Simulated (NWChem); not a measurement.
Basis-set convergence for trifluoromethane (CHF₃)

SMILES: FC(F)F
```xyz
5

F     -0.6343    -0.0781     1.0845
C      0.0263     0.3339     0.0000
F     -0.6343    -0.0781    -1.0845
F      1.2384    -0.2257     0.0000
H      0.1130     1.4341     0.0000
```
Charge 0, spin multiplicity 1.

Everything below was run with NWChem. All single points use one geometry, from B3LYP/def2-SVP, a minimum by its harmonic frequencies.

Quantity: vertical ionisation energy at the level ΔHF (Δ: difference of total energies, the cation a doublet at the parent's geometry with its hole in an orbital of symmetry a' (Cs labels); it is the state that the SCF runs reached, from PBE0 orbitals for Hartree-Fock references, and need not be the lowest).

No SCF solution was tested for a lower state. Open-shell Hartree-Fock references start from PBE0 orbitals; any time given for them includes that run.

Costs are rough ratios of processor time within this set of runs, SCF included, with STO-3G as 1.

**Question.** In def2-QZVP the value is 14.97 eV. Among STO-3G, cc-pVDZ, def2-SVP, def2-SVPD, cc-pVTZ, def2-TZVPD, which is the smallest basis within 0.2 eV of it?

**Answer.** cc-pVDZ, with 61 functions against 258 and about 0.4 % of the time (also within reach: cc-pVTZ, def2-TZVPD). def2-QZVP isn't the basis-set limit itself, and a small set can land close by cancellation.

| basis | functions | vertical ionisation energy (eV) | relative cost |
|---|---|---|---|
| STO-3G | 21 | 10.60 | 1 |
| cc-pVDZ | 61 | 14.97 | under 3 |
| def2-SVP | 61 | 15.20 | under 3 |
| def2-SVPD | 97 | 15.19 | 5 |
| cc-pVTZ | 134 | 14.95 | 10 |
| def2-TZVPD | 166 | 14.99 | 50 |
| def2-QZVP | 258 | 14.97 | 500 |
